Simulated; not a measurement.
Coupled-cluster run, C$_{4}$H$_{3}$ClS, SMILES `Clc1cccs1`.

```yaml
crystal:
  periodic: [false, false, false]
  atoms:
    - {symbol: Cl, position_ang: [1.648431, 0.942105, -2.288875]}
    - {symbol: C, position_ang: [0.629562, 0.497411, -0.996101]}
    - {symbol: C, position_ang: [0.774718, -0.572084, -0.165441]}
    - {symbol: C, position_ang: [-0.262429, -0.630972, 0.797688]}
    - {symbol: C, position_ang: [-1.159620, 0.386263, 0.674032]}
    - {symbol: S, position_ang: [-0.756189, 1.430729, -0.615729]}
    - {symbol: H, position_ang: [1.588585, -1.278727, -0.246617]}
    - {symbol: H, position_ang: [-0.337012, -1.401569, 1.553196]}
    - {symbol: H, position_ang: [-2.037545, 0.580343, 1.270847]}
basis:
  gaussian: {orbitals: cc-pV(Q+d)Z}
correlation: {method: ccsd_t}
```

```sh
$ dft run in.yaml --threads 2 --pin off --events-out ev --progress --plain --max-ram 31744MiB --backend cuda --devices 0, --max-vram 18GiB
```

Log, shortened:

```
Functional definition: HF
2628 factors; integrals over basis functions are off by at most 1.1e-3 eV
mean field evaluation 1: about -27488.0536 eV, gradient 3.8e1 eV
mean field evaluation 2: about -27488.3687 eV, gradient 3.8e1 eV
mean field evaluation 4: about -27492.3535 eV, gradient 5.0e0 eV
mean field evaluation 8: about -27492.4667 eV, gradient 6.0e-1 eV
mean field evaluation 16: about -27492.4692 eV, gradient 1.4e-6 eV
mean field -27492.46924098 eV, -1010.3296095409 hartree, gradient 1.4e-6 eV, S^2 0.000000; 0 other end points of the search recorded, 0 dependent functions left out; unrestricted orbitals would lower it
14 core orbitals not correlated: weight in the atoms' cores, before any rotation towards them, 1.000 or more for the frozen orbitals, at most 0.000 for the correlated occupied ones
reference -27492.46924098 eV, -1010.3296095409 hartree; 16, 16 occupied and 408, 408 virtual orbitals, 2628 factors
second order -29.12930253 eV of doubles, -0.00000000 eV of singles
cycle   1  -28.72884006 eV  change    4.0e-1 eV  update   1.3e-1
cycle   2  -29.50728687 eV  change   -7.8e-1 eV  update   4.1e-2
cycle   3  -29.67242623 eV  change   -1.7e-1 eV  update   1.8e-2
cycle   4  -29.66018529 eV  change    1.2e-2 eV  update   4.6e-3
cycle   5  -29.65947991 eV  change    7.1e-4 eV  update   2.5e-3
cycle   6  -29.66042148 eV  change   -9.4e-4 eV  update   8.2e-4
cycle   7  -29.65996127 eV  change    4.6e-4 eV  update   4.5e-4
cycle   8  -29.65987155 eV  change    9.0e-5 eV  update   1.8e-4
cycle   9  -29.65992488 eV  change   -5.3e-5 eV  update   6.0e-5
cycle  10  -29.65990482 eV  change    2.0e-5 eV  update   1.9e-5
perturbative correction -1.70905556 eV, -0.0628066334 hartree
Total energy: -27523.83820136 eV, -1011.4823975723 hartree
```

It took 25 s on 2 threads of an AMD EPYC 7R13 on a shared host and a share of an NVIDIA H100 80 GB, with 2.4 GiB of host memory at the peak.

MP2 recovers 92.9 % of the CCSD(T) correlation energy and the triples give 5.4 %; T1 = 0.0121.
